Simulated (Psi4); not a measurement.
# C3HO (SMILES [C]#CC=O): U-wB97X-V/def2-SVPD, part 2 of 2

Psi4 1.11. Earlier steps stand in the parts before.

## 3. The singlet anion

input.dat

```
memory 1.6 GB

molecule {
  -1 1
  C      0.611360    -1.277770     1.466310
  C      0.305480    -0.490630     0.608040
  C     -0.201080     0.357310    -0.429660
  O     -1.240360     0.243230    -1.001700
  H      0.524600     1.167860    -0.642990
  symmetry c1
  no_reorient
  no_com
}

set {
  basis def2-SVPD
  reference rks
  puream true
  e_convergence 1e-09
  d_convergence 1e-08
  scf_type pk
  dft_radial_points 99
  dft_spherical_points 590
}

E, wfn = energy("wb97x-v", return_wfn=True)
```

Launch:

```console
psi4 input.dat output.dat -n 1
```

output.dat:

```text
Psi4 1.11 release

   => Loading Basis Set <=

    Name: DEF2-SVPD
    Role: ORBITAL
    Keyword: BASIS

         ---------------------------------------------------------
                                   SCF
                              RKS Reference
                        1 Threads,   1525 MiB Core
         ---------------------------------------------------------

  ==> Geometry <==

    Molecular point group: c1
    Full point group: C1

    Geometry (in Angstrom), charge = -1, multiplicity = 1:

       Center              X                  Y                   Z               Mass
    ------------   -----------------  -----------------  -----------------  -----------------
         C            0.611360000000    -1.277770000000     1.466310000000    12.000000000000
         C            0.305480000000    -0.490630000000     0.608040000000    12.000000000000
         C           -0.201080000000     0.357310000000    -0.429660000000    12.000000000000
         O           -1.240360000000     0.243230000000    -1.001700000000    15.994914619570
         H            0.524600000000     1.167860000000    -0.642990000000     1.007825032230

  Running in c1 symmetry.

  Rotational constants: A =      1.35174  B =      0.17980  C =      0.15869 [cm^-1]
  Rotational constants: A =  40524.28470  B =   5390.30417  C =   4757.49066 [MHz]
  Nuclear repulsion =   83.323084733669958

  Charge       = -1
  Multiplicity = 1
  Electrons    = 28
  Nalpha       = 14
  Nbeta        = 14

  ==> Algorithm <==

  SCF Algorithm Type is PK.
  DIIS enabled.
  MOM disabled.
  Fractional occupation disabled.
  Guess Type is SAD.
  Energy threshold   = 1.00e-09
  Density threshold  = 1.00e-08
  Integral threshold = 1.00e-12

  ==> Primary Basis <==

  Basis Set: DEF2-SVPD
    Blend: DEF2-SVPD
    Number of shells: 37
    Number of basis functions: 91
    Number of Cartesian functions: 99
    Spherical Harmonics?: true
    Max angular momentum: 2

  ==> DFT Potential <==

   => LibXC <=

    Version 7.1.2

   => Composite Functional: WB97X-V <=

    wB97X-V Hyb-GGA Exchange-Correlation Functional

    Deriv               =              1
    GGA                 =           TRUE
    Meta                =          FALSE

    Exchange Hybrid     =           TRUE
    MP2 Hybrid          =          FALSE

   => Exchange-Correlation Functionals <=

    1.0000   wB97X-V range-separated functional

   => Exact (HF) Exchange <=

    0.8330            HF,LR [omega = 0.3000]
    0.1670               HF

   => LibXC Density Thresholds  <==

    XC_HYB_GGA_XC_WB97X_V:  1.00E-14

   => VV10 Non-Local Parameters <=

    VV10 B              =     6.0000E+00
    VV10 C              =     1.0000E-02

   => Molecular Quadrature <=

    Radial Scheme          =       TREUTLER
    Pruning Scheme         =           NONE
    Nuclear Scheme         =       TREUTLER

    Blocking Scheme        =         OCTREE
    BS radius alpha        =              1
    Pruning alpha          =              1
    Radial Points          =             99
    Spherical Points       =            590
    Total Points           =         281833
    Total Blocks           =           2093
    Max Points             =            256
    Max Functions          =             90
    Weights Tolerance      =       1.00E-15

  ==> Integral Setup <==

  Using in-core PK algorithm.
   Calculation information:
      Number of atoms:                   5
      Number of AO shells:              37
      Number of primitives:             63
      Number of atomic orbitals:        99
      Number of basis functions:        91

      Integral cutoff                 1.00e-12
      Number of threads:                 1

  Performing in-core PK
  Using 26290173 doubles for integral storage.
  We computed 242203 shell quartets total.
  Whereas there are 247456 unique shell quartets.

  Computing range-separated integrals for PK
  We computed 242203 wK shell quartets total.
  Whereas there are 247456 wK unique shell quartets.

  ==> DiskJK: Disk-Based J/K Matrices <==

    J tasked:                  Yes
    K tasked:                  Yes
    wK tasked:                 Yes
    Omega:               3.000E-01
    Memory [MiB]:              523
    Schwarz Cutoff:          1E-12

  Cached 50.0% of DFT collocation blocks in 0.341 [GiB].

  Minimum eigenvalue in the overlap matrix is 1.1978103500E-04.
  Reciprocal condition number of the overlap matrix is 1.5555674541E-05.
    Using symmetric orthogonalization.

  ==> Pre-Iterations <==

  SCF Guess: Superposition of Atomic Densities via on-the-fly atomic UHF (no occupation information).

   -------------------------
    Irrep   Nso     Nmo
   -------------------------
     A         91      91
   -------------------------
    Total      91      91
   -------------------------

  ==> Iterations <==

                        Total Energy        Delta E     RMS |[F,P]|

   @RKS iter SAD:  -188.87831255995980   -1.88878e+02   0.00000e+00
   @RKS iter   1:  -189.65669290769290   -7.78380e-01   6.78912e-03 DIIS/ADIIS
   @RKS iter   2:  -189.71784522703717   -6.11523e-02   6.51794e-03 DIIS/ADIIS
   @RKS iter   3:  -189.85794846174960   -1.40103e-01   1.20073e-03 DIIS/ADIIS
   @RKS iter   4:  -189.86296923907420   -5.02078e-03   2.30298e-04 DIIS/ADIIS
   @RKS iter   5:  -189.86318488387428   -2.15645e-04   7.08356e-05 DIIS
   @RKS iter   6:  -189.86321211930399   -2.72354e-05   2.30817e-05 DIIS
   @RKS iter   7:  -189.86321520718485   -3.08788e-06   1.28277e-05 DIIS
   @RKS iter   8:  -189.86321624286074   -1.03568e-06   3.16821e-06 DIIS
   @RKS iter   9:  -189.86321643921127   -1.96351e-07   1.05370e-06 DIIS
   @RKS iter  10:  -189.86321646694236   -2.77311e-08   3.02693e-07 DIIS
   @RKS iter  11:  -189.86321646912251   -2.18014e-09   8.07161e-08 DIIS
   @RKS iter  12:  -189.86321646926967   -1.47168e-10   1.99670e-08 DIIS
   @RKS iter  13:  -189.86321646927706   -7.38964e-12   6.43004e-09 DIIS
  Energy and wave function converged.

  ==> Post-Iterations <==

   Electrons on quadrature grid:
      Ntotal   =   27.9999998609 ; deviation = -1.391e-07

    Orbital Energies [Eh]
    ---------------------

    Doubly Occupied:

       1A    -19.049811     2A    -10.208348     3A    -10.041684
       4A    -10.029844     5A     -1.005740     6A     -0.669608
       7A     -0.565014     8A     -0.444926     9A     -0.395937
      10A     -0.349607    11A     -0.205000    12A     -0.165374
      13A     -0.159246    14A     -0.150713

    Virtual:

      15A      0.217881    16A      0.230746    17A      0.287613
      18A      0.288168    19A      0.302920    20A      0.344833
      21A      0.354147    22A      0.365851    23A      0.374444
      24A      0.400276    25A      0.431634    26A      0.444086
      27A      0.489965    28A      0.504633    29A      0.517511
      30A      0.526758    31A      0.530971    32A      0.566678
      33A      0.580885    34A      0.596995    35A      0.602059
      36A      0.615305    37A      0.651016    38A      0.662540
      39A      0.709990    40A      0.714478    41A      0.730830
      42A      0.751843    43A      0.771477    44A      0.792331
      45A      0.812953    46A      0.843677    47A      0.849984
      48A      0.882274    49A      0.882544    50A      0.910196
      51A      0.970458    52A      0.987391    53A      1.049569
      54A      1.188030    55A      1.197297    56A      1.224279
      57A      1.262134    58A      1.290264    59A      1.294327
      60A      1.343577    61A      1.379538    62A      1.395065
      63A      1.520077    64A      1.558980    65A      1.742188
      66A      1.753132    67A      1.785302    68A      1.884301
      69A      1.948308    70A      2.021939    71A      2.032382
      72A      2.040093    73A      2.108179    74A      2.183683
      75A      2.237470    76A      2.247628    77A      2.328871
      78A      2.378545    79A      2.447485    80A      2.474777
      81A      2.694110    82A      2.943008    83A      3.011375
      84A      3.031866    85A      3.171721    86A      3.194259
      87A      3.347628    88A      3.495513    89A      3.596610
      90A      3.966040    91A      4.050101

    Final Occupation by Irrep:
              A
    DOCC [    14 ]
    NA   [    14 ]
    NB   [    14 ]

  @RKS Final Energy:  -189.86321646927706

   => Energetics <=

    Nuclear Repulsion Energy =             83.3230847336699583
    One-Electron Energy =                -427.6746647317949055
    Two-Electron Energy =                 172.0595961043049442
    DFT Exchange-Correlation Energy =     -17.6838626152600185
    Empirical Dispersion Energy =           0.0000000000000000
    VV10 Nonlocal Energy =                  0.1126300398029824
    Total Energy =                       -189.8632164692770630

Computation Completed

Properties will be evaluated at   0.000000,   0.000000,   0.000000 [a0]

Properties computed using the SCF density matrix

 Multipole Moments:

 ------------------------------------------------------------------------------------
     Multipole            Electronic (a.u.)      Nuclear  (a.u.)        Total (a.u.)
 ------------------------------------------------------------------------------------

 L = 1.  Multiply by 2.5417464519 to convert [e a0] to [Debye]
 Dipole X            :          9.6803370           -9.6446330            0.0357040
 Dipole Y            :         11.9986991          -10.1154016            1.8832975
 Dipole Z            :         -3.8483981            2.2894977           -1.5589004
 Magnitude           :                                                    2.4450470

 ------------------------------------------------------------------------------------

	total time  =         62 seconds =       1.03 minutes

    Psi4 run time: 0:01:03.04
```

It took 65 s on 1 thread of Intel Xeon Platinum 8488C (Sapphire Rapids), shared host; peak memory 0.77 GiB.

## 4. Results

The summary covers parts 1 to 2.

At U-wB97X-V/def2-SVPD:

```
                                                            quantity          value
                                          doublet C3HO: total energy  -189.72513 Eh
                                         doublet C3HO: dipole moment         2.36 D
                    doublet C3HO: HOMO energy (highest over α and β)      -11.00 eV
                     doublet C3HO: LUMO energy (lowest over α and β)       -3.57 eV
                                                  doublet C3HO: ⟨S²⟩          0.779
                                         singlet anion: total energy  -189.86322 Eh
                                          singlet anion: HOMO energy       -4.10 eV
                                          singlet anion: LUMO energy        5.93 eV
singlet anion: HOMO–LUMO gap (to an unbound level, set by the basis)       10.03 eV
                   vertical electron affinity (to the singlet anion)       3.758 eV
```

What this shows: At fixed nuclei the extra electron is bound by 3.76 eV (363 kJ/mol).
